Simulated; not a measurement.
Someone proposes this structure and relaxes it. [methylamine]+ (intended: bonds 3 C–H, 1 C–N, 2 H–N), bond C1-H5 stretched by 0.5 A.

```xyz
7

C     -0.5472     0.1049    -0.0868
N      0.8668    -0.0827    -0.3691
H     -1.1167    -0.6104    -0.6794
H     -0.8318     1.1103    -0.3959
H     -0.9458    -0.0824     1.4510
H      1.1555    -1.0161    -0.0912
H      1.4192     0.5766     0.1712
```
Charge +1, spin multiplicity 2.

Q: Does this structure survive relaxation with PBE/def2-TZVP, unrestricted as run, and what comes out?

A: After 10 energy evaluations the energy has fallen by 44.2 kcal/mol and the intended bonds are there. Against the start: Newly counted as bonds: C1–H5 (1.60 → 1.13 Å). The end point (Cs): first-order saddle, 53i cm⁻¹. The lowest imaginary mode moves mainly H7, H6, H5. The symmetry of the start probably held the run here.
A push along the imaginary mode changes the energy by only -0.02 kcal/mol: the bonds are those of the previous point (now against before: another conformation, H–C–N–H torsions 0/55/125/180° against 27/88/89/156°). The end point (Cs): minimum.

Final geometry:
```xyz
7

C     -0.5784     0.1110     0.0198
N      0.8038    -0.1221    -0.0464
H     -1.1065    -0.5684    -0.6942
H     -0.8331     1.1593    -0.1558
H     -0.9722    -0.2520     1.0012
H      1.1932    -1.0619     0.0989
H      1.4759     0.6298    -0.2408
```

At the end point <S²> = 0.75. Bonds are judged by distance (1.2 times the sum of covalent radii, 1.32 for bridging hydrogen, 1.5 where pieces are held stiffly; atoms across a flat four-ring of two O, N, S or halogen bridges, and doubly bridged s-block atoms, are not joined).

The first relaxation and Hessian took about 60 core-seconds (a rough figure).
